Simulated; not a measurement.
Program: an electronic-structure code.

The input (input.yaml):

```yaml
crystal:
  periodic: [false, false, false]
  atoms:
    - { symbol: Li, position_ang: [-2.674061, 0.002167, -0.498909] }
    - { symbol: Si, position_ang: [-0.320153, -0.0648, -0.879257] }
    - { symbol: Al, position_ang: [0.743019, 0.077366, 1.120116] }
    - { symbol: H, position_ang: [0.034651, -1.278482, -1.594824] }
    - { symbol: H, position_ang: [0.072259, 1.00852, -1.776429] }
    - { symbol: H, position_ang: [1.051381, -1.161987, 1.91775] }
    - { symbol: H, position_ang: [1.092894, 1.417216, 1.711542] }
basis:
  gaussian: { orbitals: STO-3G }
hamiltonian:
  xc: r2scan
neb:
  order_check: false
  images: 2
  f_tol: 0.05
  max_iterations: 8
  climbing: true
  final_atoms:
    - { symbol: Li, position_ang: [-2.67400439, 0.01156477, -0.50025341] }
    - { symbol: Si, position_ang: [-0.32017188, -0.0651632, -0.87889121] }
    - { symbol: Al, position_ang: [0.74372943, 0.07706032, 1.11986733] }
    - { symbol: H, position_ang: [0.03007196, -1.28239199, -1.59065248] }
    - { symbol: H, position_ang: [0.07624885, 1.00375998, -1.7794191] }
    - { symbol: H, position_ang: [1.10664214, 1.41638133, 1.70454888] }
  initial_path: idpp
```

Run as:

```bash
$ dft run input.yaml --threads 1 --pin off --max-ram 2048MiB --backend cpu --events-out ev --progress --plain --runs-dir out
```

Task: What happens when this is run?

Result: The program refused the input.

```
Error: invalid value for `neb.final_atoms`: lists 6 atoms but crystal.atoms has 7 — the final endpoint must contain the same atoms in the same order
```

Timing: the r2SCAN/STO-3G path search behind this (7 atoms in its input) lasted 0.02 s of wall time on one thread of Arm Neoverse V2. The host was shared, and the program was a development build.
